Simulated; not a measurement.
Input file for the program: R-PBE/def2-TZVPPD on C2H6 (SMILES CC). Files ending in .json are basis or fitting sets from the Basis Set Exchange.

Input:
```yaml
crystal:
  periodic: [false, false, false]
  atoms:
    - {symbol: C, position_ang: [-0.71630965, 0.00759992, 3.81697002]}
    - {symbol: C, position_ang: [0.80777832, -0.02586604, 3.87715455]}
    - {symbol: H, position_ang: [-1.10891597, -0.84837469, 3.26296122]}
    - {symbol: H, position_ang: [-1.07264112, 0.91711335, 3.32749543]}
    - {symbol: H, position_ang: [-1.15803818, -0.01975967, 4.81510801]}
    - {symbol: H, position_ang: [1.16249314, -0.93282967, 4.37052433]}
    - {symbol: H, position_ang: [1.19872334, 0.82754152, 4.43455454]}
    - {symbol: H, position_ang: [1.24370259, 0.00144290, 2.87767278]}
basis:
  gaussian:
    orbitals: def2-TZVPPD.json
hamiltonian:
  xc: {name: PBE}
scf: {lower_state_search: off}
```

The log:

```
WARN dft: RAYON_NUM_THREADS=1 ignored (pool sized by the plan → 1); use --threads N
Functional definition: PBE
these checks for a lower state are left out or cut short: stability, starts, cluster_reference, orbital_swaps, neighbouring_geometries, increment
integrals: 0.04 GiB planned
702 factors; their error is unknown
mean field: 0.56 GiB planned
mean field evaluation 1: about -2158.6595 eV, gradient 6.8e1 eV
mean field evaluation 2: about -2138.9361 eV, gradient 1.0e2 eV
mean field evaluation 4: about -2169.6656 eV, gradient 2.0e0 eV
mean field evaluation 8: about -2169.6715 eV, gradient 4.2e-2 eV
mean field evaluation 16: about -2169.6400 eV, gradient 1.2e-2 eV
mean field -2169.63997857 eV, -79.7327985775 hartree, gradient 8.1e-6 eV, S^2 0.000000; 0 other end points of the search recorded, 0 dependent functions left out
reference -2169.64001823 eV, -79.7328000350 hartree; 9, 9 occupied and 167, 167 virtual orbitals, 702 factors
Total energy: -2169.64001823 eV, -79.7328000350 hartree
Checks for a lower state left out: stability, starts, cluster_reference, orbital_swaps, neighbouring_geometries, increment
```

Self-consistency was reached.

Cost: about 2.3 core-seconds (a rough figure).
